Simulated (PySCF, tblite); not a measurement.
# C₃H₇NO: protonation, NMR shifts, electronic excitations, part 4 of 4

tblite 0.8.0 and PySCF 2.14.0. Atoms count from 0. The steps go on from the part before.

## (28) NMR shifts (C₃H₈NO+, CCC([NH3+])=O): GIAO PBE0/pcSseg-1

The job: settings as JSON, then the geometry in Å.

```
{"job": {"kind": "nmr", "xc": "PBE0", "basis": "pcSseg-1", "pop": false}, "charge": 1, "multiplicity": 1}
C     -1.579300    -0.692348     0.454878
C     -0.343518    -0.337314    -0.354061
C      0.669569     0.393119     0.447296
N      1.982070     0.734742    -0.381216
O      0.685916     0.762121     1.559751
H     -1.325991    -1.346127     1.300277
H     -2.066841     0.208523     0.850826
H     -2.297003    -1.219760    -0.186060
H     -0.593023     0.295742    -1.226768
H      0.144608    -1.234758    -0.778094
H      1.780132     1.282932    -1.228541
H      2.603332     1.284245     0.229064
H      2.481612    -0.116003    -0.675147
```

Method: GIAO PBE0/pcSseg-1 NMR shielding, non-relativistic, gas phase.

The log of the run:

```text
coarse grid: 10368 points
cycle   1  E = -248.3441966003  dE =  8.819e-01  |g| = 8.404e-01  |ddm| = 2.950e+00
cycle   2  E = -247.6981516469  dE =  6.460e-01  |g| = 2.032e+00  |ddm| = 2.176e+00
cycle   3  E = -248.4956199399  dE = -7.975e-01  |g| = 1.155e-01  |ddm| = 1.526e+00
cycle   4  E = -248.4975486463  dE = -1.929e-03  |g| = 7.983e-02  |ddm| = 1.503e-01
cycle   5  E = -248.4990002083  dE = -1.452e-03  |g| = 7.388e-03  |ddm| = 5.701e-02
cycle   6  E = -248.4990103863  dE = -1.018e-05  |g| = 2.815e-03  |ddm| = 5.841e-03
cycle   7  E = -248.4990117626  dE = -1.376e-06  |g| = 9.807e-04  |ddm| = 2.406e-03
final grid: 98800 points
cycle   8  E = -248.5357428896  dE = -1.051e-05  |g| = 1.370e-02  |ddm| = 2.024e-02
cycle   9  E = -248.5356459679  dE =  9.692e-05  |g| = 2.671e-02  |ddm| = 2.363e-02
cycle  10  E = -248.5357779656  dE = -1.320e-04  |g| = 2.667e-03  |ddm| = 1.683e-02
cycle  11  E = -248.5357794155  dE = -1.450e-06  |g| = 1.575e-04  |ddm| = 1.744e-03
cycle  12  E = -248.5357794194  dE = -3.954e-09  |g| = 9.098e-05  |ddm| = 1.873e-04
cycle  13  E = -248.5357794212  dE = -1.787e-09  |g| = 1.828e-05  |ddm| = 7.244e-05
cycle  14  E = -248.5357794213  dE = -6.696e-11  |g| = 6.620e-06  |ddm| = 1.764e-05
converged SCF energy = -248.5357794213

GIAO shielding tensors (ppm)
atom      isotropic    diamagn.    paramagn.     s11        s22        s33       span
  0 C      175.839     244.502     -68.663    168.670    173.908    184.939     16.269
  1 C      149.767     253.873    -104.106    133.992    134.593    180.717     46.725
  2 C       18.238     254.530    -236.292   -127.911     34.368    148.257    276.168
  3 N      165.412     322.978    -157.566    118.999    147.105    230.132    111.132
  4 O     -249.330     398.134    -647.464   -599.187   -391.068    242.265    841.452
  5 H       29.443      28.003       1.440     25.133     27.226     35.971     10.839
  6 H       29.406      28.110       1.295     25.094     27.206     35.916     10.822
  7 H       29.542      26.876       2.666     24.741     26.787     37.099     12.357
  8 H       28.395      30.648      -2.253     24.128     28.268     32.790      8.662
  9 H       28.428      30.621      -2.193     24.156     28.372     32.756      8.600
 10 H       25.877      28.493      -2.616     21.380     23.886     32.366     10.986
 11 H       26.376      26.921      -0.545     22.418     22.814     33.895     11.477
 12 H       25.888      28.138      -2.250     21.478     23.752     32.433     10.955
```

It took 13 s on 1 thread of Arm Neoverse N1, shared host; peak memory 0.63 GiB.

The references, computed at this level on geometries of the same kind, shield at (ppm): ¹H TMS 31.27, ¹³C TMS 184.4, ¹⁵N NH3 265.7, ¹⁷O H2O 334.6. Their shielding less the atom's gives the shift. The references are single molecules in the gas phase, so shifts against H2O, NH3, PH3, H3PO4 or CFCl3 are not on the usual liquid scales and can be off by tens of ppm. Atoms listed in one row are averaged.

| atoms | environment | σ (ppm) | δ (ppm) |
| --- | --- | --- | --- |
| C2 | amide carbonyl carbon | 18.2 | 166.2 |
| C1 | sp3 CH2 α to a carbonyl | 149.8 | 34.6 |
| C0 | methyl carbon | 175.8 | 8.6 |
| H10, H11, H12 | hydrogen on an ammonium nitrogen | 26.05 | 5.22 |
| H8, H9 | hydrogen on an sp3 CH2 α to a carbonyl | 28.41 | 2.86 |
| H5, H6, H7 | hydrogen on a methyl carbon | 29.46 | 1.80 |
| N3 | ammonium nitrogen | 165.4 | 100.3 |
| O4 | amide-type carbonyl oxygen | -249.3 | 583.9 |

## (29) Electronic excitations (C₃H₈NO+, CCC([NH3+])=O): TDDFT PBE0/def2-SVPD

Settings changed since step 28:

```diff
@@ -1,2 +1,2 @@
-{"job": {"kind": "nmr", "xc": "PBE0", "basis": "pcSseg-1", "pop": false}, "charge": 1, "multiplicity": 1}
+{"job": {"kind": "uv", "xc": "PBE0", "basis": "def2-SVPD", "nstates": 6, "ntriplets": 0}, "charge": 1, "multiplicity": 1}
 C     -1.579300    -0.692348     0.454878
```

With the program's defaults for keys left out, this is: TDDFT PBE0/def2-SVPD, vertical, gas phase, core orbitals frozen in the response.

The log of the run:

```text
coarse grid: 10368 points
cycle   1  E = -248.2129087916  dE =  8.375e-01  |g| = 8.157e-01  |ddm| = 4.687e+00
cycle   2  E = -247.5841880818  dE =  6.287e-01  |g| = 1.985e+00  |ddm| = 3.034e+00
cycle   3  E = -248.3616714926  dE = -7.775e-01  |g| = 1.102e-01  |ddm| = 2.051e+00
cycle   4  E = -248.3635108441  dE = -1.839e-03  |g| = 7.620e-02  |ddm| = 2.383e-01
cycle   5  E = -248.3648817671  dE = -1.371e-03  |g| = 6.744e-03  |ddm| = 9.932e-02
cycle   6  E = -248.3648904826  dE = -8.715e-06  |g| = 2.863e-03  |ddm| = 1.170e-02
final grid: 98800 points
cycle   7  E = -248.4009873453  dE = -4.658e-06  |g| = 1.482e-02  |ddm| = 8.307e-02
cycle   8  E = -248.4008603498  dE =  1.270e-04  |g| = 2.974e-02  |ddm| = 3.996e-02
cycle   9  E = -248.4010302313  dE = -1.699e-04  |g| = 2.288e-03  |ddm| = 2.740e-02
cycle  10  E = -248.4010314626  dE = -1.231e-06  |g| = 1.547e-04  |ddm| = 2.841e-03
cycle  11  E = -248.4010314670  dE = -4.352e-09  |g| = 8.194e-05  |ddm| = 3.432e-04
cycle  12  E = -248.4010314684  dE = -1.391e-09  |g| = 2.068e-05  |ddm| = 1.064e-04
cycle  13  E = -248.4010314685  dE = -8.680e-11  |g| = 4.969e-06  |ddm| = 2.887e-05
converged SCF energy = -248.4010314685

Static polarisability (au): isotropic 45.880, principal 36.464 47.294 53.881

Singlet excitations
state   eV       nm        f      main configurations
  1   5.4707    226.6   0.00018   H->L 0.91
  2   6.9913    177.3   0.03735   H-1->L 0.99
  3   7.2581    170.8   0.00039   H-2->L 0.92
  4   7.7428    160.1   0.00050   H-3->L 0.99
  5   7.9152    156.6   0.03773   H->L+1 0.97
  6   8.5010    145.8   0.00218   H-1->L+1 0.98
```

It took 21 s on 1 thread of Arm Neoverse N1, shared host; peak memory 0.75 GiB.

The orbitals next to the gap, with their largest atomic shares:

| orbital | eV | atoms |
| --- | --- | --- |
| HOMO−3 | -15.68 | C0 37 %, C1 32 %, H7 8 % |
| HOMO−2 | -15.01 | C0 40 %, H7 17 %, O4 14 % |
| HOMO−1 | -14.54 | C0 37 %, C1 16 %, H6 15 % |
| HOMO | -14.21 | O4 49 %, N3 13 %, C1 11 % |
| LUMO | -6.37 | C2 39 %, O4 36 %, C1 8 % |
| LUMO+1 | -5.08 | N3 21 %, H12 18 %, H10 18 % |
| LUMO+2 | -3.33 | H11 16 %, C1 15 %, N3 12 % |

With each of the 6 states as a Gaussian band of 0.4 eV half-width at 1/e, the curve within the window shown has maxima at 177 nm (ε 1,500), 157 nm (ε 1,600) L/(mol cm). Beyond the last state computed it falls off for lack of states. The curve at chosen wavelengths:

```
 nm  ε (L/mol/cm)
141            62
146           270
150           755
155          1487
159          1465
164           930
168           861
173          1299
177          1530
182          1256
186           796
191           326
195           128
200            31
204             9
209             3
213             4
218             5
222             7
227             7
231             7
236             5
240             4
245             3
249             2
254             1
```

Ground-state properties from the same run:

| property | computed |
| --- | --- |
| polarisability (Å³) | 6.80 |
| HOMO–LUMO gap (eV) | 7.84 |
| −ε(HOMO) (eV) | 14.21 |

## (30) Spectra of the species

The job: settings as JSON, then the geometry in Å.

```
{"job": {"kind": "pa", "geom": {"xc": "PBE0", "basis": "def2-SVP", "d3": "d3bj", "grid": 1}, "hess": 1, "level": {"xc": "wB97X", "basis": "def2-TZVP", "d3": "d3bj", "solvents": ["water", "dimethylsulfoxide"]}, "spectra": true}, "charge": 0, "multiplicity": 1}
C     -1.510525    -0.723547     0.281616
C     -0.276568    -0.268869    -0.470202
C      0.714235     0.464294     0.420459
N      1.817527     0.936322    -0.222054
O      0.541484     0.619299     1.611048
H     -1.237027    -1.383281     1.116964
H     -2.044095     0.134545     0.714296
H     -2.199853    -1.264942    -0.382415
H     -0.544386     0.398017    -1.308757
H      0.247694    -1.126217    -0.928352
H      1.971238     0.795991    -1.209154
H      2.521199     1.415327     0.323414
```

The log of the run:

```text
nmr CCC(N)=O +0: GIAO PBE0/pcSseg-1 NMR shielding, non-relativistic, gas phase
uv CCC(N)=O +0: TDDFT PBE0/def2-SVPD, vertical, gas phase, core orbitals frozen in the response
nmr CCC(=[NH2+])O +1: GIAO PBE0/pcSseg-1 NMR shielding, non-relativistic, gas phase
uv CCC(=[NH2+])O +1: TDDFT PBE0/def2-SVPD, vertical, gas phase, core orbitals frozen in the response
nmr CCC([NH3+])=O +1: GIAO PBE0/pcSseg-1 NMR shielding, non-relativistic, gas phase
uv CCC([NH3+])=O +1: TDDFT PBE0/def2-SVPD, vertical, gas phase, core orbitals frozen in the response
```

Run time: 97 s. Hardware: 1 thread of Arm Neoverse N1, shared host; peak memory 0.75 GiB.

This step only lists the spectra that were run on the species above.

## (31) What came out

This closing draws on all 4 parts.

| quantity | value |
| --- | --- |
| strongest single infrared mode (GFN2-xTB) | 1772 cm⁻¹, 518 km/mol |
| zero-point energy (GFN2-xTB) | 62.7 kcal/mol |
| rotational constants (main isotopes) | 9.94, 3.82, 2.86 GHz |
| proton affinity (−ΔH), O4 (wB97X-D3(BJ)/def2-TZVP) | 888.5 kJ/mol |
| proton affinity (−ΔH), N3 (wB97X-D3(BJ)/def2-TZVP) | 817.8 kJ/mol |
| ¹³C shifts against TMS (PBE0/pcSseg-1) | 172.2, 28.1, 9.5 ppm |
| ¹H shifts against TMS (PBE0/pcSseg-1, means over atoms taken as alike) | 4.42, 4.29, 1.87, 1.05 ppm |
| ¹⁵N shifts against NH3 (PBE0/pcSseg-1) | 111.7 ppm |
| ¹⁷O shifts against H2O (PBE0/pcSseg-1) | 426.1 ppm |
| lowest singlet (PBE0/def2-SVPD) | 5.72 eV (217 nm), f = 0.000 |
| brightest single state of those computed | state 5, 7.74 eV, f = 0.072 |

**Reading.** No mode is imaginary among the 30: a minimum at this level. The strongest single mode, at 1772 cm⁻¹, moves mainly C2 and O4. GFN2-xTB is a fitted tight-binding method: band positions and strengths are rough. Its intensities can rank the bands wrongly. Relaxing lowered the energy by 0.086 eV in 20 steps; the close pair that moved most is C1–H9, from 1.090 to 1.104 Å (PBE0/def2-SVP). At wB97X-D3(BJ)/def2-TZVP the proton affinity (−ΔH) runs from 817.8 kJ/mol (N3) to 888.5 kJ/mol (O4). At PBE0/pcSseg-1: The widest tensor belongs to O4: span 763 ppm, with a paramagnetic part of -493 ppm. The lowest singlet, at 5.72 eV, is HOMO→LUMO+1 0.94 and is dark; of the 6 states computed, the strongest absorption comes from state 5 at 7.74 eV. States above −ε(HOMO) lie where TDDFT describes them poorly and they hang on the basis; the brightest is among them.
